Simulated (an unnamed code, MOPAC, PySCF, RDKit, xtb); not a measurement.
Pair of molecules: H2O (SMILES O) (first 3 atoms) with C2H4 (SMILES C=C); geometry from B3LYP-D3(BJ)/def2-TZVP, rigid monomers moved along the line of their centres of mass till H3···C5 is 4.41 Å.
(charge 0, multiplicity 1):
```xyz
9

O      0.1368     0.0734    -0.5066
H     -0.6768     0.5221    -0.7576
H      0.1165     0.0402     0.4589
C     -0.3693    -0.6427     4.7923
C      0.2590     0.5247     4.8425
H     -1.4488    -0.7116     4.8541
H      0.1705    -1.5765     4.6913
H      1.3386     0.5939     4.7847
H     -0.2811     1.4580     4.9473
```

```
level                                                     interaction energy (kcal/mol)  minus MP2/CBS(aug-cc-pVDZ, aug-cc-pVTZ) + ΔCCSD(T)/aug-cc-pVDZ  cost
--------------------------------------------------------  -----------------------------  --------------------------------------------------------------  ----
MMFF94                                                                            -0.38                                                            0.07     -
UFF                                                                               -0.13                                                            0.33     -
GFN-FF                                                                            -0.20                                                            0.25     -
PM6                                                                               -0.20                                                            0.26     -
PM7                                                                               -0.33                                                            0.12     -
GFN1-xTB                                                                          -0.11                                                            0.34     -
GFN2-xTB                                                                          -0.29                                                            0.16     -
HF/STO-3G (no counterpoise)                                                       -0.12                                                            0.33     -
PBE-D3(BJ)/def2-TZVPPD                                                            -0.50                                                           -0.05    ×1
B3LYP/6-31G*                                                                      -0.32                                                            0.13     -
B3LYP-D4/def2-TZVPPD                                                              -0.37                                                            0.08    ×1
MP2/CBS(aug-cc-pVDZ, aug-cc-pVTZ)                                                 -0.47                                                           -0.02     -
SCS-MP2/aug-cc-pVTZ                                                               -0.43                                                            0.02     -
MP2/CBS(aug-cc-pVDZ, aug-cc-pVTZ) + ΔCCSD(T)/aug-cc-pVDZ                          -0.45                                                            0.00    ×6
```

 The comparison column counts from a level with limits of its own.

The rows run from -0.50 (PBE-D3(BJ)/def2-TZVPPD) to -0.11 kcal/mol (GFN1-xTB).

Monomers are frozen at their geometry in the pair; levels with a basis set take the counterpoise correction. Rows marked so take none. RDKit's UFF carries no charges.

Cores are frozen in the correlated methods. CBS(a, b) extrapolates the correlation energy as X⁻³ and adds the Hartree–Fock energy of set b. Rows in 6-31G*, STO-3G carry no dispersion term and start afresh at each structure (6-31G* with six Cartesian d functions). The state that PM6, PM7 reach isn't checked; PM7 holds dispersion and hydrogen-bond terms.

Programs: unnamed code; MOPAC for PM6, PM7 (differences of heats of formation); PySCF for 6-31G* rows, STO-3G rows, the dispersion terms; RDKit for the force fields; xtb for the GFN methods. Each number belongs to the level named beside it.

Costs are rough ratios of core time to PBE/def2-TZVPPD (about 3 s over the structures, on one shared machine); a dash marks a level with no comparable run of its own.
